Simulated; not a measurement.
Isolated molecules relaxed with PBE0-D4/def2-TZVP; ΔE leaves out vibrations. CBS: MP2 limit from def2 TZ/QZ plus the TZ coupled-cluster correction, frozen cores. Functionals use def2-TZVPP. Each species was taken in one conformer, which may not be the lowest.

`C=CCOCF` → `FC1CCOC1`  (isomerisation)

CCSD(T)/CBS gives -62.2 kJ/mol.

**Question.** Another level gave -69.2 kJ/mol. Which?
A. MP2/def2-TZVPP
B. HF/def2-TZVPP
C. ωB97X-V/def2-TZVPP
D. PBE/def2-TZVPP

**Answer.** A. MP2/def2-TZVPP -69.2, PBE -62.1, ωB97X-V -76.1, HF/def2-TZVPP -46.6 kJ/mol.

Largest T1 diagnostic among the species: 0.011.

In def2-TZVPP, CCSD(T) changes the Hartree–Fock value by −15.4 kJ/mol (the triples alone add +0.9 kJ/mol) and MP2 changes it by −22.6 kJ/mol. The D4 term adds −5.5 kJ/mol with B3LYP and −2.6 kJ/mol with PBE0; it sums over pairs of atoms, weighted by their polarisabilities, and B3LYP, whose exchange is more repulsive, gets the larger term.

B3LYP here is the variant with VWN-RPA as its local correlation; programs differ in this.

CCSD(T)/CBS has its own doubt, a few kJ/mol and more with outer-core shells, so smaller differences from it don't rank the levels.

Wall times of runs on species here (13 atoms): PBE0-D4/def2-TZVPP single point (2 runs), 3.5 to 5 s each; wB97X-V/def2-TZVPP single point (2 runs), 9.5 to 11 s each; PBE0-D4/def2-TZVP vibrational analysis, 4.8 min; CCSD(T)/def2-TZVPP single point (2 runs), 7.5 min each. They ran on 4 threads of AMD EPYC 7R43 or Arm Neoverse V1. The hosts were shared, and the program was a development build.
